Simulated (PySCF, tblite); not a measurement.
# C3H2N2: bond homolysis, part 2 of 3

tblite 0.8.0 and PySCF 2.14.0. Atoms count from 0.

### Step 11. Single point (C3HN2 radical): B3LYP-D3(BJ)/def2-TZVP

Geometry: PBE0-D3(BJ)/def2-SVP.

What the job is given:

```
{"job": {"kind": "sp", "xc": "B3LYP", "basis": "def2-TZVP", "d3": "d3bj", "grid": 2}, "charge": 0, "multiplicity": 2}
N     -2.246425     0.916960     0.107001
C     -1.220201     0.395249    -0.085151
C      0.000199    -0.244702    -0.321118
C      1.224386     0.390944    -0.093131
N      2.253721     0.908952     0.092271
H     -0.002790    -1.273276    -0.696145
```

The program printed:

```text
coarse grid: 6008 points
cycle   1  E = -224.3519078848  dE =  7.013e-01  |g| = 3.960e-01  |ddm| = 1.643e+00
cycle   2  E = -223.8384481228  dE =  5.135e-01  |g| = 1.127e+00  |ddm| = 1.236e+00
cycle   3  E = -224.4329679453  dE = -5.945e-01  |g| = 4.309e-02  |ddm| = 8.652e-01
cycle   4  E = -224.4341427961  dE = -1.175e-03  |g| = 2.097e-02  |ddm| = 8.706e-02
cycle   5  E = -224.4344634723  dE = -3.207e-04  |g| = 6.695e-03  |ddm| = 2.307e-02
cycle   6  E = -224.4345422739  dE = -7.880e-05  |g| = 4.319e-03  |ddm| = 1.167e-02
cycle   7  E = -224.4345650609  dE = -2.279e-05  |g| = 1.744e-03  |ddm| = 5.969e-03
cycle   8  E = -224.4345707533  dE = -5.692e-06  |g| = 5.281e-04  |ddm| = 3.381e-03
final grid: 60984 points
cycle   9  E = -224.4303178812  dE = -1.732e-05  |g| = 1.744e-03  |ddm| = 2.989e-02
cycle  10  E = -224.4303184683  dE = -5.871e-07  |g| = 1.337e-03  |ddm| = 3.367e-03
cycle  11  E = -224.4303191821  dE = -7.138e-07  |g| = 5.814e-04  |ddm| = 1.543e-03
cycle  12  E = -224.4303193209  dE = -1.387e-07  |g| = 2.361e-04  |ddm| = 5.275e-04
cycle  13  E = -224.4303193620  dE = -4.118e-08  |g| = 8.616e-05  |ddm| = 2.236e-04
cycle  14  E = -224.4303193739  dE = -1.191e-08  |g| = 5.649e-05  |ddm| = 1.424e-04
cycle  15  E = -224.4303193778  dE = -3.908e-09  |g| = 5.645e-05  |ddm| = 1.109e-04
converged SCF energy = -224.4303193778
```

Wall time 6.8 s (1 thread of Arm Neoverse V1, shared host); peak memory 0.56 GiB.

### Step 12. Single point (H radical): B3LYP-D3(BJ)/def2-TZVP

Geometry: atom.

What the job is given:

```
{"job": {"kind": "sp", "xc": "B3LYP", "basis": "def2-TZVP", "d3": "d3bj", "grid": 2}, "charge": 0, "multiplicity": 2}
H      0.000000     0.000000     0.000000
```

The program printed:

```text
coarse grid: 624 points
cycle   1  E = -0.4977225483  dE = -6.598e-02  |g| = 5.443e-02  |ddm| = 3.822e-01
cycle   2  E = -0.5022096003  dE = -4.487e-03  |g| = 2.510e-03  |ddm| = 1.474e-01
cycle   3  E = -0.5022154604  dE = -5.860e-06  |g| = 3.408e-04  |ddm| = 6.379e-03
final grid: 5376 points
cycle   4  E = -0.5021763485  dE = -1.596e-07  |g| = 6.613e-05  |ddm| = 8.705e-04
cycle   5  E = -0.5021763509  dE = -2.379e-09  |g| = 8.064e-06  |ddm| = 1.084e-04
converged SCF energy = -0.5021763509
```

It took 0.04 s on 1 thread of Arm Neoverse V1, shared host.

### Step 13. Optimising the geometry with GFN2-xTB

This step treats CN radical, labelled `[C]#N` (the label fixes atoms and charge, not where charge and spin sit).

What the job is given:

```
{"job": {"kind": "relax", "xc": "GFN2-xTB", "basis": "xTB"}, "charge": 0, "multiplicity": 2}
N     -2.179700     0.969400    -0.019700
C     -1.229800     0.367400    -0.031400
```

The program printed:

```text
step      E/eV     max force
  0    -133.21781    1.541
  1    -133.15916    3.919
  2    -133.22612    0.178
  3    -133.22623    0.022
  4    -133.22623    0.000
```

The steps of the relaxation: (the energy doesn't fall at every step)

| step | energy from step 0 (eV) | largest force (eV/Å) |
| --- | --- | --- |
| 0 | 0.0000 | 1.5406 |
| 1 | 0.0586 | 3.9191 |
| 2 | -0.0083 | 0.1776 |
| 3 | -0.0084 | 0.0225 |
| 4 | -0.0084 | 0.0000 |

The bond:

| bond | before (Å) | after (Å) | change (Å) |
| --- | --- | --- | --- |
| N0–C1 | 1.125 | 1.136 | +0.011 |

The end geometry stands in the next job.

### Step 14. Harmonic vibrations with GFN2-xTB

What the job is given:

```
{"job": {"kind": "ir", "xc": "GFN2-xTB", "basis": "xTB"}, "charge": 0, "multiplicity": 2}
N     -2.184372     0.972409    -0.019614
C     -1.225170     0.364392    -0.031438
```

The program printed:

```text
mode    cm-1     km/mol
  1    2371.5      1.12
ZPE 14.185  H(298)-E 22.861  G(298)-E -37.383 kJ/mol  S 202.06 J/(mol K)
```

Which atoms move in the most intense modes:

| cm⁻¹ | km/mol | atoms |
| --- | --- | --- |
| 2372 | 1.1 | C1 54 %, N0 46 % |

### Step 15. Relaxing the molecule at PBE0-D3(BJ)/def2-SVP

This step treats CN radical, labelled `[C]#N` (the label fixes atoms and charge, not where charge and spin sit).

What the job is given:

```
{"job": {"xc": "PBE0", "basis": "def2-SVP", "d3": "d3bj", "grid": 1, "kind": "geom"}, "charge": 0, "multiplicity": 2}
N     -2.184372     0.972409    -0.019614
C     -1.225170     0.364392    -0.031438
```

The program printed:

```text
step   0  E = -92.52390203  max force = 0.066891
step   1  E = -92.52616137  max force = 0.001873
step   2  E = -92.52616309  max force = 0.000183
optimisation converged
```

Wall time 0.74 s (1 thread of Arm Neoverse V1, shared host).

Step by step:

| step | energy from step 0 (eV) | largest force component (eV/Å) |
| --- | --- | --- |
| 0 | 0.0000 | 3.4397 |
| 1 | -0.0615 | 0.0963 |
| 2 | -0.0615 | 0.0094 |

The bond:

| bond | before (Å) | after (Å) | change (Å) |
| --- | --- | --- | --- |
| N0–C1 | 1.136 | 1.167 | +0.031 |

The next job starts from the end point, and lists it.

| at the end point | value |
| --- | --- |
| point group (found at 0.08 Å tolerance) | Cinfv |
| rotational constants (GHz, main isotopes) | 57.416, 57.416 |
| dipole moment (D) | 1.45 |
| ⟨S²⟩ | 0.765 |

### Step 16. Harmonic vibrations (CN radical): PBE0-D3(BJ)/def2-SVP

What the job is given:

```
{"job": {"xc": "PBE0", "basis": "def2-SVP", "d3": "d3bj", "grid": 2, "kind": "hessian"}, "charge": 0, "multiplicity": 2}
N     -2.197664     0.980744    -0.019032
C     -1.211865     0.356153    -0.031926
```

The program printed:

```text
coarse grid: 2152 points
cycle   1  E = -92.4782585775  dE =  1.451e-01  |g| = 2.593e-01  |ddm| = 1.249e+00
cycle   2  E = -92.1650254096  dE =  3.132e-01  |g| = 8.591e-01  |ddm| = 7.368e-01
cycle   3  E = -92.5139170022  dE = -3.489e-01  |g| = 1.964e-02  |ddm| = 5.570e-01
cycle   4  E = -92.5145488093  dE = -6.318e-04  |g| = 1.164e-02  |ddm| = 5.030e-02
cycle   5  E = -92.5148099947  dE = -2.612e-04  |g| = 8.021e-03  |ddm| = 2.728e-02
cycle   6  E = -92.5149793324  dE = -1.693e-04  |g| = 3.904e-03  |ddm| = 2.565e-02
cycle   7  E = -92.5150564208  dE = -7.709e-05  |g| = 1.564e-03  |ddm| = 2.818e-02
cycle   8  E = -92.5150607142  dE = -4.293e-06  |g| = 5.403e-04  |ddm| = 3.759e-03
final grid: 22200 points
cycle   9  E = -92.5261644720  dE =  1.406e-06  |g| = 3.441e-03  |ddm| = 4.825e-03
cycle  10  E = -92.5261279021  dE =  3.657e-05  |g| = 9.619e-03  |ddm| = 8.007e-03
cycle  11  E = -92.5261696407  dE = -4.174e-05  |g| = 4.396e-04  |ddm| = 6.250e-03
cycle  12  E = -92.5261697538  dE = -1.131e-07  |g| = 7.902e-05  |ddm| = 4.194e-04
cycle  13  E = -92.5261697710  dE = -1.726e-08  |g| = 3.072e-05  |ddm| = 2.296e-04
cycle  14  E = -92.5261697750  dE = -3.977e-09  |g| = 1.516e-05  |ddm| = 1.219e-04
cycle  15  E = -92.5261697762  dE = -1.184e-09  |g| = 7.556e-06  |ddm| = 7.857e-05
cycle  16  E = -92.5261697765  dE = -2.960e-10  |g| = 1.104e-06  |ddm| = 5.957e-05
cycle  17  E = -92.5261697765  dE = -3.993e-12  |g| = 4.434e-07  |ddm| = 5.120e-06
converged SCF energy = -92.5261697765

mode    cm-1
  1    2216.4
ZPE 13.257  H(298)-E 21.934  G(298)-E -38.446 kJ/mol  S 202.52 J/(mol K)
```

It took 2.2 s on 1 thread of Arm Neoverse V1, shared host.

Zero-point energy 13.26 kJ/mol (xTB gave 14.19).

### Step 17. Geometry optimisation with GFN2-xTB

This step treats C₂H₂N radical, labelled `[CH2]C#N` (the label fixes atoms and charge, not where charge and spin sit).

What the job is given:

```
{"job": {"kind": "relax", "xc": "GFN2-xTB", "basis": "xTB"}, "charge": 0, "multiplicity": 2}
C      0.016500    -0.453300    -0.005500
C      1.211000     0.363800    -0.045000
N      2.217600     0.961600    -0.035800
H      0.001800    -1.072500     0.877300
H     -0.008800    -1.123600    -0.862800
```

The program printed:

```text
step      E/eV     max force
  0    -219.91854    3.573
  1    -220.11110    2.158
  2    -220.05962    6.984
  3    -220.29198    0.938
  4    -220.33850    0.889
  5    -220.42302    0.685
  6    -220.43355    0.593
  7    -220.47064    0.652
  8    -220.47995    0.588
  9    -220.48290    0.098
 10    -220.48332    0.060
 11    -220.48348    0.067
 12    -220.48355    0.019
 13    -220.48357    0.014
 14    -220.48358    0.018
 15    -220.48359    0.014
 16    -220.48359    0.006
```

The steps of the relaxation: (the energy doesn't fall at every step)

| step | energy from step 0 (eV) | largest force (eV/Å) |
| --- | --- | --- |
| 0 | 0.0000 | 3.5727 |
| 1 | -0.1926 | 2.1579 |
| 2 | -0.1411 | 6.9842 |
| 3 | -0.3734 | 0.9379 |
| 4 | -0.4200 | 0.8891 |
| 5 | -0.5045 | 0.6849 |
| 6 | -0.5150 | 0.5929 |
| 7 | -0.5521 | 0.6522 |
| 8 | -0.5614 | 0.5878 |
| 9 | -0.5644 | 0.0975 |
| 10 | -0.5648 | 0.0599 |
| 11 | -0.5649 | 0.0670 |
| 12 | -0.5650 | 0.0186 |
| 13 | -0.5650 | 0.0141 |
| 14 | -0.5650 | 0.0177 |
| 15 | -0.5650 | 0.0144 |
| 16 | -0.5650 | 0.0058 |

Distances of close pairs at the start and the end, largest changes first:

| bond | before (Å) | after (Å) | change (Å) |
| --- | --- | --- | --- |
| C0–C1 | 1.448 | 1.354 | -0.093 |
| C0–H4 | 1.089 | 1.075 | -0.014 |
| C1–N2 | 1.171 | 1.163 | -0.008 |
| C0–H3 | 1.078 | 1.075 | -0.003 |

The next job starts from the end point, and lists it.

### Step 18. Vibrational analysis with GFN2-xTB

What the job is given:

```
{"job": {"kind": "ir", "xc": "GFN2-xTB", "basis": "xTB"}, "charge": 0, "multiplicity": 2}
C      0.277258    -0.641060    -0.005024
C      1.275346     0.274055    -0.029223
N      2.132312     1.059555    -0.048613
H     -0.120209    -0.984910     0.932665
H     -0.126588    -1.031522    -0.921538
```

The program printed:

```text
mode    cm-1     km/mol
  1     372.1      2.29
  2     383.0      4.67
  3     681.1     43.12
  4     924.8      7.39
  5    1136.6      0.44
  6    1352.2      8.83
  7    2198.7     51.15
  8    3111.0      0.06
  9    3148.3      0.86
ZPE 79.598  H(298)-E 91.783  G(298)-E 17.540 kJ/mol  S 249.01 J/(mol K)
```

The strongest bands and the atoms that carry them (share of the mass-weighted mode):

| cm⁻¹ | km/mol | atoms |
| --- | --- | --- |
| 372 | 2.3 | C1 52 %, N2 20 %, H3 13 %, H4 13 % |
| 383 | 4.7 | C1 65 %, N2 19 % |
| 681 | 43.1 | H4 35 %, H3 35 %, C0 26 % |
| 925 | 7.4 | H4 31 %, H3 31 %, C0 20 %, C1 17 % |
| 1137 | 0.4 | C0 37 %, N2 25 %, H3 15 %, H4 15 % |
| 1352 | 8.8 | H3 34 %, H4 34 %, C0 28 % |
| 2199 | 51.1 | C1 62 %, N2 37 % |
| 3148 | 0.9 | H3 45 %, H4 44 %, C0 10 % |

### Step 19. Relaxing the molecule at PBE0-D3(BJ)/def2-SVP

This step treats C₂H₂N radical, labelled `[CH2]C#N` (the label fixes atoms and charge, not where charge and spin sit).

What the job is given:

```
{"job": {"xc": "PBE0", "basis": "def2-SVP", "d3": "d3bj", "grid": 1, "kind": "geom"}, "charge": 0, "multiplicity": 2}
C      0.277258    -0.641060    -0.005024
C      1.275346     0.274055    -0.029223
N      2.132312     1.059555    -0.048613
H     -0.120209    -0.984910     0.932665
H     -0.126588    -1.031522    -0.921538
```

The program printed:

```text
step   0  E = -131.83459622  max force = 0.018821
step   1  E = -131.83597919  max force = 0.001396
step   2  E = -131.83598319  max force = 0.000048
optimisation converged
```

Wall time 2.6 s (1 thread of Arm Neoverse V1, shared host).

Along the way:

| step | energy from step 0 (eV) | largest force component (eV/Å) |
| --- | --- | --- |
| 0 | 0.0000 | 0.9678 |
| 1 | -0.0376 | 0.0718 |
| 2 | -0.0377 | 0.0025 |

Distances of close pairs at the start and the end, largest changes first:

| bond | before (Å) | after (Å) | change (Å) |
| --- | --- | --- | --- |
| C0–C1 | 1.354 | 1.384 | +0.029 |
| C0–H3 | 1.075 | 1.092 | +0.017 |
| C0–H4 | 1.075 | 1.092 | +0.017 |
| C1–N2 | 1.163 | 1.172 | +0.009 |

The end geometry stands in the next job.

| at the end point | value |
| --- | --- |
| point group (found at 0.08 Å tolerance) | C2v |
| rotational constants (GHz, main isotopes) | 281.0, 10.249, 9.888 |
| dipole moment (D) | 3.34 |
| ⟨S²⟩ | 0.773 |

### Step 20. Harmonic vibrations (C₂H₂N radical): PBE0-D3(BJ)/def2-SVP

What the job is given:

```
{"job": {"xc": "PBE0", "basis": "def2-SVP", "d3": "d3bj", "grid": 2, "kind": "hessian"}, "charge": 0, "multiplicity": 2}
C      0.270477    -0.651863    -0.005099
C      1.285258     0.288516    -0.027523
N      2.144507     1.085392    -0.045874
H     -0.130167    -1.001760     0.948252
H     -0.132136    -1.045533    -0.940353
```

The program printed:

```text
coarse grid: 4480 points
cycle   1  E = -131.7821640223  dE =  2.398e-01  |g| = 2.439e-01  |ddm| = 1.761e+00
cycle   2  E = -131.6480444381  dE =  1.341e-01  |g| = 5.857e-01  |ddm| = 6.559e-01
cycle   3  E = -131.8181931797  dE = -1.701e-01  |g| = 2.807e-02  |ddm| = 4.321e-01
cycle   4  E = -131.8189319319  dE = -7.388e-04  |g| = 1.519e-02  |ddm| = 5.807e-02
cycle   5  E = -131.8191679095  dE = -2.360e-04  |g| = 4.738e-03  |ddm| = 2.292e-02
cycle   6  E = -131.8192234053  dE = -5.550e-05  |g| = 1.955e-03  |ddm| = 1.261e-02
cycle   7  E = -131.8192336404  dE = -1.024e-05  |g| = 1.255e-03  |ddm| = 5.620e-03
cycle   8  E = -131.8192364206  dE = -2.780e-06  |g| = 5.373e-04  |ddm| = 2.806e-03
final grid: 44152 points
cycle   9  E = -131.8359863863  dE = -7.777e-06  |g| = 1.927e-03  |ddm| = 7.758e-03
cycle  10  E = -131.8359875177  dE = -1.131e-06  |g| = 1.580e-03  |ddm| = 4.002e-03
cycle  11  E = -131.8359887547  dE = -1.237e-06  |g| = 6.271e-04  |ddm| = 1.801e-03
cycle  12  E = -131.8359889514  dE = -1.967e-07  |g| = 1.558e-04  |ddm| = 4.642e-04
cycle  13  E = -131.8359890488  dE = -9.749e-08  |g| = 7.179e-05  |ddm| = 6.204e-04
cycle  14  E = -131.8359890627  dE = -1.384e-08  |g| = 4.110e-05  |ddm| = 2.803e-04
cycle  15  E = -131.8359890642  dE = -1.544e-09  |g| = 5.716e-06  |ddm| = 7.354e-05
cycle  16  E = -131.8359890643  dE = -6.048e-11  |g| = 1.584e-06  |ddm| = 1.607e-05
converged SCF energy = -131.8359890643

mode    cm-1
  1     379.6
  2     437.5
  3     653.4
  4    1005.2
  5    1079.1
  6    1416.8
  7    2188.1
  8    3186.2
  9    3307.5
ZPE 81.666  H(298)-E 93.702  G(298)-E 19.604 kJ/mol  S 248.53 J/(mol K)
```

It took 18 s on 1 thread of Arm Neoverse V1, shared host; peak memory 0.74 GiB.

Zero-point energy 81.67 kJ/mol (xTB gave 79.60).

### Step 21. Single point (CN radical): B3LYP-D3(BJ)/def2-TZVP

Geometry: PBE0-D3(BJ)/def2-SVP.

What the job is given:

```
{"job": {"kind": "sp", "xc": "B3LYP", "basis": "def2-TZVP", "d3": "d3bj", "grid": 2}, "charge": 0, "multiplicity": 2}
N     -2.197664     0.980744    -0.019032
C     -1.211865     0.356153    -0.031926
```

The program printed:

```text
coarse grid: 2152 points
cycle   1  E = -92.7130592685  dE =  1.618e-01  |g| = 2.763e-01  |ddm| = 9.373e-01
cycle   2  E = -92.2937472921  dE =  4.193e-01  |g| = 9.956e-01  |ddm| = 6.040e-01
cycle   3  E = -92.7508402760  dE = -4.571e-01  |g| = 1.970e-02  |ddm| = 4.654e-01
cycle   4  E = -92.7511642487  dE = -3.240e-04  |g| = 7.488e-03  |ddm| = 2.539e-02
cycle   5  E = -92.7512556477  dE = -9.140e-05  |g| = 5.411e-03  |ddm| = 1.262e-02
cycle   6  E = -92.7513026578  dE = -4.701e-05  |g| = 3.104e-03  |ddm| = 8.766e-03
cycle   7  E = -92.7513280605  dE = -2.540e-05  |g| = 6.689e-04  |ddm| = 9.888e-03
cycle   8  E = -92.7513299462  dE = -1.886e-06  |g| = 3.187e-04  |ddm| = 2.772e-03
final grid: 22200 points
cycle   9  E = -92.7499182197  dE = -5.624e-06  |g| = 1.607e-03  |ddm| = 1.234e-02
cycle  10  E = -92.7499122146  dE =  6.005e-06  |g| = 4.055e-03  |ddm| = 2.367e-03
cycle  11  E = -92.7499190925  dE = -6.878e-06  |g| = 8.363e-04  |ddm| = 2.152e-03
cycle  12  E = -92.7499194274  dE = -3.349e-07  |g| = 1.840e-04  |ddm| = 4.250e-04
cycle  13  E = -92.7499194809  dE = -5.353e-08  |g| = 8.445e-05  |ddm| = 3.349e-04
cycle  14  E = -92.7499195005  dE = -1.960e-08  |g| = 2.262e-05  |ddm| = 2.654e-04
cycle  15  E = -92.7499195032  dE = -2.677e-09  |g| = 9.837e-06  |ddm| = 9.109e-05
converged SCF energy = -92.7499195032
```

Wall time 0.68 s (1 thread of Arm Neoverse V1, shared host).

### Step 22. Single point (C₂H₂N radical): B3LYP-D3(BJ)/def2-TZVP

Geometry: PBE0-D3(BJ)/def2-SVP.

What the job is given:

```
{"job": {"kind": "sp", "xc": "B3LYP", "basis": "def2-TZVP", "d3": "d3bj", "grid": 2}, "charge": 0, "multiplicity": 2}
C      0.270477    -0.651863    -0.005099
C      1.285258     0.288516    -0.027523
N      2.144507     1.085392    -0.045874
H     -0.130167    -1.001760     0.948252
H     -0.132136    -1.045533    -0.940353
```

The program printed:

```text
coarse grid: 4480 points
cycle   1  E = -132.1171705646  dE =  2.474e-01  |g| = 2.596e-01  |ddm| = 1.299e+00
cycle   2  E = -131.9479102934  dE =  1.693e-01  |g| = 6.509e-01  |ddm| = 9.422e-01
cycle   3  E = -132.1545144843  dE = -2.066e-01  |g| = 4.422e-02  |ddm| = 6.584e-01
cycle   4  E = -132.1555702928  dE = -1.056e-03  |g| = 2.279e-02  |ddm| = 6.957e-02
cycle   5  E = -132.1559272917  dE = -3.570e-04  |g| = 4.643e-03  |ddm| = 1.947e-02
cycle   6  E = -132.1559741468  dE = -4.686e-05  |g| = 2.229e-03  |ddm| = 9.700e-03
cycle   7  E = -132.1559814758  dE = -7.329e-06  |g| = 1.421e-03  |ddm| = 3.799e-03
final grid: 44152 points
cycle   8  E = -132.1529099403  dE = -1.438e-05  |g| = 2.372e-03  |ddm| = 2.135e-02
cycle   9  E = -132.1529071961  dE =  2.744e-06  |g| = 3.585e-03  |ddm| = 3.538e-03
cycle  10  E = -132.1529122324  dE = -5.036e-06  |g| = 1.319e-03  |ddm| = 2.325e-03
cycle  11  E = -132.1529130522  dE = -8.198e-07  |g| = 2.491e-04  |ddm| = 1.241e-03
cycle  12  E = -132.1529131355  dE = -8.332e-08  |g| = 1.416e-04  |ddm| = 3.338e-04
cycle  13  E = -132.1529131752  dE = -3.970e-08  |g| = 5.999e-05  |ddm| = 2.590e-04
cycle  14  E = -132.1529131843  dE = -9.053e-09  |g| = 9.419e-06  |ddm| = 1.846e-04
converged SCF energy = -132.1529131843
```

Wall time 2.4 s (1 thread of Arm Neoverse V1, shared host).

(Part 2 of 3 ends here.)
